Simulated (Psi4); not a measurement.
# SiH2O (oxosilane) at MP2/def2-TZVPD (density fitting for correlation, ints tolerance 1e-10, sweep point 5)

What is the vertical ionisation energy of SiH2O (oxosilane) at MP2/def2-TZVPD (density fitting for correlation, ints tolerance 1e-10, sweep point 5)? 

The results are computed with Psi4 1.11.

4 further runs of the same task are left out: 4 set aside as unsound or not needed.

### Step 1. The molecule

SiH2O has 4 atoms, charge 0, and is taken as a singlet. SMILES: `O=[SiH2]`. Geometry: relaxed at PBE0-D4/def2-TZVP.

Bond lengths: O1–Si2 1.516 Å, Si2–H3 1.485 Å, Si2–H4 1.486 Å. Angles: O1–Si2–H3 124.0°, O1–Si2–H4 124.0°, H3–Si2–H4 111.9°.

### Step 2. A single-point energy at MP2/def2-TZVPD (density fitting for correlation, ints tolerance 1e-10, sweep point 5)

The input, h2osi.inp:

```
memory 1600 MB

molecule {
  O     -0.53517044     0.78140175     2.77695254
  Si    -0.01266117     0.01851932     0.06595144
  H      0.83129052    -2.54357136    -0.71091497
  H     -0.28345892     1.74365030    -2.13217799
  units bohr
  symmetry c1
}

set basis def2-TZVPD
set reference rhf
set puream true
set scf_type direct
set num_frozen_docc 6
set ints_tolerance 1e-10
set maxiter 60

e, wfn = energy("mp2", return_wfn=True)
```

Run with:

```
$ psi4 h2osi.inp h2osi.out -n 1
```

h2osi.out:

```text
[...]
  Running in c1 symmetry.
[...]
  Nuclear repulsion =   52.484790023665980
[...]
  Multiplicity = 1
[...]
  Nalpha       = 12
  Nbeta        = 12
[...]
    Number of basis functions: 101
[...]
   @DF-RHF iter   1:  -364.82614556726037   -7.05384e-01   6.10447e-03 DIIS/ADIIS
[...]
   @RHF iter  17:  -364.98618654090717   -1.07434e-11   8.19449e-09 DIIS
[...]
    Orbital Energies [Eh]
    ---------------------
    Doubly Occupied:
       1A    -68.824299     2A    -20.511432     3A     -6.172947
       4A     -4.281090     5A     -4.277541     6A     -4.277468
       7A     -1.246290     8A     -0.701867     9A     -0.551832
      10A     -0.524325    11A     -0.455376    12A     -0.444139
[...]
  @RHF Final Energy:  -364.98618654090717
   => Energetics <=
    Nuclear Repulsion Energy =             52.4847900236659797
    One-Electron Energy =                -610.4047395866516581
    Two-Electron Energy =                 192.9337630220785798
    Total Energy =                       -364.9861865409071697
[...]
 Multipole Moments:
 ------------------------------------------------------------------------------------
     Multipole            Electronic (a.u.)      Nuclear  (a.u.)        Total (a.u.)
 ------------------------------------------------------------------------------------
 L = 1.  Multiply by 2.5417464519 to convert [e a0] to [Debye]
 Dipole X            :         -0.1338954            0.4532372            0.3193419
 Dipole Y            :          0.1955604           -0.6618064           -0.4662459
 Dipole Z            :          0.6955269           -2.3521705           -1.6566436
 Magnitude           :                                                    1.7503807
[...]
```

It took 14 s on 1 thread of Intel Xeon at 2.50GHz (Skylake/Cascade Lake), shared host; peak memory 0.22 GiB.

### Step 3. The doublet cation

The input, h2osi.inp:

```
memory 1.6 GB

molecule geom {
  1 2
  O     -0.53517044     0.78140175     2.77695254
  Si    -0.01266117     0.01851932     0.06595144
  H      0.83129052    -2.54357136    -0.71091497
  H     -0.28345892     1.74365030    -2.13217799
  units bohr
  symmetry c1
}

set {
  basis           def2-TZVPD
  reference       uhf
  puream          true
  scf_type        direct
  num_frozen_docc 6
  ints_tolerance  1e-10
  maxiter         100
}

e_tot = energy("mp2")
```

Run with:

```
$ psi4 h2osi.inp h2osi.out -n 1
```

h2osi.out:

```text
[...]
  Running in c1 symmetry.
[...]
  Nuclear repulsion =   52.484790023665980
[...]
  Multiplicity = 2
[...]
  Nalpha       = 12
  Nbeta        = 11
[...]
    Number of basis functions: 101
[...]
   @DF-UHF iter   1:  -364.36273386446362   -2.41972e-01   5.83323e-03 ADIIS/DIIS
[...]
   @UHF iter  22:  -364.65668492229042   -2.84217e-12   6.63707e-09 DIIS
[...]
   @S^2 Observed:                7.604467928E-01
[...]
    Orbital Energies [Eh]
    ---------------------
    Alpha Occupied:
       1A    -69.126317     2A    -20.934830     3A     -6.475914
       4A     -4.582108     5A     -4.581743     6A     -4.579178
       7A     -1.706807     8A     -1.004887     9A     -0.982695
      10A     -0.885183    11A     -0.882539    12A     -0.771045
    Alpha Virtual:
      13A     -0.212316    14A     -0.137494    15A     -0.095528
      16A     -0.081458    17A     -0.044320    18A     -0.039838
      19A     -0.023700    20A     -0.020827    21A     -0.018759
      22A      0.006648    23A      0.032112    24A      0.045547
      25A      0.060738    26A      0.085929    27A      0.120506
[...]
  @UHF Final Energy:  -364.65668492229042
   => Energetics <=
    Nuclear Repulsion Energy =             52.4847900236659797
    One-Electron Energy =                -602.5297370914041721
    Two-Electron Energy =                 185.3882621454478112
    Total Energy =                       -364.6566849222904239
  UHF NO Occupations:
  HONO-2 :   10  A 1.9982440
  HONO-1 :   11  A 1.9981555
[...]
 Multipole Moments:
 ------------------------------------------------------------------------------------
     Multipole            Electronic (a.u.)      Nuclear  (a.u.)        Total (a.u.)
 ------------------------------------------------------------------------------------
 L = 1.  Multiply by 2.5417464519 to convert [e a0] to [Debye]
 Dipole X            :         -0.2183710            0.4532372            0.2348662
 Dipole Y            :          0.3189227           -0.6618064           -0.3428837
 Dipole Z            :          1.1337488           -2.3521705           -1.2184217
 Magnitude           :                                                    1.2873549
[...]
```

Run time: 15 s. Hardware: 1 thread of Intel Xeon at 2.50GHz (Skylake/Cascade Lake), shared host; peak memory 0.22 GiB.

### Step 4. Outcome

Level: MP2/def2-TZVPD (density fitting for correlation, ints tolerance 1e-10, sweep point 5), 6 core orbitals frozen.

| quantity | value |
| --- | --- |
| singlet SiH2O: total energy | -365.34287 Eh |
| singlet SiH2O: HOMO energy (Hartree–Fock orbitals) | -12.09 eV |
| singlet SiH2O: LUMO energy (Hartree–Fock orbitals) | 0.72 eV |
| singlet SiH2O: HOMO–LUMO gap (Hartree–Fock orbitals) | 12.81 eV |
| singlet SiH2O: correlation energy (6 core orbitals frozen) | -356.7 mEh |
| doublet cation: total energy | -364.92931 Eh |
| doublet cation: HOMO energy (Hartree–Fock orbitals) (highest over α and β) | -20.98 eV |
| doublet cation: LUMO energy (Hartree–Fock orbitals) (lowest over α and β) | -6.72 eV |
| doublet cation: correlation energy (6 core orbitals frozen) | -272.6 mEh |
| doublet cation: ⟨S²⟩ of the reference determinant | 0.760 |
| vertical ionisation energy (to the doublet cation) | 11.253 eV |

**Reading.** Removing an electron at fixed nuclei costs 11.25 eV (260 kcal/mol).
